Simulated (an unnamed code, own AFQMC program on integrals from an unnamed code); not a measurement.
# Atomization energy of C2H7AlFNS, singlet

```yaml
atoms:
  - { symbol: C, position_ang: [-1.0386, -1.3549, -0.1507] }
  - { symbol: N, position_ang: [-0.0578, -0.3084, 0.0141] }
  - { symbol: C, position_ang: [1.2392, -0.7859, 0.4266] }
  - { symbol: Al, position_ang: [-0.4133, 1.4017, -0.2601] }
  - { symbol: F, position_ang: [-1.9438, 1.8496, -0.7405] }
  - { symbol: S, position_ang: [1.1030, 2.9397, 0.0161] }
  - { symbol: H, position_ang: [-0.7287, -2.0934, -0.9162] }
  - { symbol: H, position_ang: [-2.0075, -0.9378, -0.4649] }
  - { symbol: H, position_ang: [-1.2054, -1.9146, 0.7907] }
  - { symbol: H, position_ang: [1.9537, 0.0455, 0.5378] }
  - { symbol: H, position_ang: [1.6714, -1.4946, -0.3071] }
  - { symbol: H, position_ang: [1.1950, -1.3133, 1.4000] }
  - { symbol: H, position_ang: [0.2531, 3.9319, -0.3310] }
```

Atoms in their ground-state spins without spin–orbit coupling (mostly on UHF) minus the molecule (RHF), without zero-point energy. The geometry is a stationary point, not shown to be a minimum.

Basis def2-SVP. Noble-gas cores (and the filled d shells of Ga–Kr and In–Xe) are frozen. Integrals, coupled cluster, full CI and functionals: unnamed code; the random walks run on the same integrals in our own AFQMC program. ph-AFQMC/CISD is guided by a CISD state made of CCSD amplitudes; releasing the constraint for a short imaginary time cuts its bias at the price of noise, slowly where states lie close. Error bars are statistical, one sigma. The errors of all members are added in quadrature.

No full CI on the walks' own integrals is used here. The released AFQMC energy serves as the reference, which it does only where one determinant dominates, the energy is flat over the last release times and near the phaseless one (40 meV or 2 meV an electron, half that with transition metals). On small molecules, where full CI could be run and the noise was under 10 meV, such values lay within 10 meV of it in 19 cases of 20, a flattering rate, since the rule was set on those same cases; what remains of the bias isn't in the error bar. Each member takes its own surest rung, up to full CI.

The best estimate is CCSD(T) at the basis-set limit (CBS: def2-TZVPP and def2-QZVPP, with their diffuse functions for anions and beside diffuse sets, MP2 extrapolated, CCSD(T) minus MP2 from TZVPP) plus the step from CCSD(T) to AFQMC with the constraint released in def2-SVP. Rows without CBS are in def2-SVP, the functionals in def2-TZVP; B2PLYP and the wave-function rows carry a basis error of their own. Core correlation and relativity beyond core potentials are missing, and ± holds the sampling alone.

Cautions: C₂H₇AlFNS (singlet): the released value is read at 0.63 1/Eh with a noise of 22 meV, more than in the cases checked, later times being too noisy (meV from the phaseless value at times in 1/Eh: -9 ± 22 at 0.21, 3 ± 21 at 0.42, 4 ± 22 at 0.63, -81 ± 37 at 0.90); other spins of the molecule weren't checked.

Best estimate: 1163.6 ± 0.5 kcal/mol.

| level | atomization energy (kcal/mol) | error against the best estimate (kcal/mol) |
| --- | --- | --- |
| HF | 851.2 | -312.4 ± 0.5 |
| MP2 | 1110.1 | -53.5 ± 0.5 |
| CCSD | 1085.5 | -78.0 ± 0.5 |
| CCSD(T) | 1096.3 | -67.2 ± 0.5 |
| ph-AFQMC/CISD | 1097.9 ± 0.3 | -65.7 ± 0.6 |
| released AFQMC | 1097.3 ± 0.5 | -66.3 |
| HF/CBS | 846.9 | -316.6 ± 0.5 |
| MP2/CBS | 1182.5 | 18.9 ± 0.5 |
| CCSD(T)/CBS | 1162.5 | -1.1 ± 0.5 |
| PBE | 1171.6 | 8.1 ± 0.5 |
| r2SCAN | 1159.0 | -4.6 ± 0.5 |
| PBE0 | 1152.2 | -11.4 ± 0.5 |
| B3LYP | 1146.7 | -16.9 ± 0.5 |
| wB97M-V | 1162.5 | -1.1 ± 0.5 |
| B2PLYP | 1142.3 | -21.3 ± 0.5 |

Correlation beyond CCSD(T) adds 1.1 ± 0.5 kcal/mol. Going to the basis-set limit adds 66.2 kcal/mol at CCSD(T). The perturbative (T) step is worth +10.8 kcal/mol. The functionals spread over 29.4 kcal/mol; wB97M-V comes nearest and B2PLYP is 21.3 kcal/mol too low.

Best estimates are given only where the step beyond CCSD(T) is under 0.3 eV and no member's determinant is very poor (T1 over 0.05, or 0.07 for open shells, ⟨S²⟩ too high by 0.3, two states mixed), so the hardest cases are missing from such tables.

The functionals ran in a triple-zeta set and keep a basis error of their own, a few kJ/mol for each bond in atomization energies and more for double hybrids, so close places among them and the extrapolated levels can swap.

Each member of a difference takes its own highest rung, so a best estimate needn't equal the limit plus the step of one row. Released energies are given only where the last usable release times agree within the noise; a slower fall can still hide under it.

Timing (inputs of 13 atoms), wall time on AMD EPYC 7R13 (Zen 3), for example: CCSD(T)/def2-SVP in the unnamed code, 4.2 s on one NVIDIA H100 GPU, with one thread; PBE/def2-SVP in the unnamed code, 5.5 s on one thread; B3LYP/def2-SVP in the unnamed code, 7 s on one thread; B2PLYP/def2-SVP in the unnamed code, 8.5 s on one thread; wB97M-V/def2-SVP in the unnamed code, 25 s on one thread. This isn't a like-for-like benchmark. The hosts and some GPUs were shared with other jobs. The unnamed code was a development build.
